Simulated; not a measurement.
Input (SVWN5/def2-TZVPD):

Input:
```yaml
crystal:
  periodic: [false, false, false]
  atoms:
    - {symbol: Si, position_ang: [-0.00000000, -0.00000000, -0.55023073]}
    - {symbol: O, position_ang: [0.00000000, 0.00000000, 0.96290378]}
basis:
  gaussian:
    orbitals: def2-TZVPD
hamiltonian:
  xc: {name: SVWN5}
magnetization: {spin_polarized: true, initial_magnetization: 2}
```

End of the output:

```
Functional definition: SVWN5
integrals: 0.01 GiB planned
459 factors; their error is unknown
mean field: 0.18 GiB planned
mean field evaluation 1: about -9865.1516 eV, gradient 5.3e1 eV
mean field evaluation 2: about -9665.1736 eV, gradient 1.4e2 eV
mean field evaluation 4: about -9873.2254 eV, gradient 2.4e1 eV
mean field evaluation 8: about -9876.0162 eV, gradient 1.8e0 eV
mean field evaluation 16: about -9876.0348 eV, gradient 5.1e-4 eV
mean field evaluation 32: about -9873.2438 eV, gradient 1.6e1 eV
mean field evaluation 64: about -9874.5343 eV, gradient 2.1e0 eV
mean field evaluation 96: about -9875.5618 eV, gradient 2.4e0 eV
mean field -9876.03483792 eV, -362.9375860766 hartree, gradient 1.3e-5 eV, S^2 2.002848; 12 other end points of the search recorded, 0 dependent functions left out
reference -9876.03486933 eV, -362.9375872311 hartree; 12, 10 occupied and 71, 73 virtual orbitals, 459 factors
Total energy: -9876.03486933 eV, -362.9375872311 hartree
```
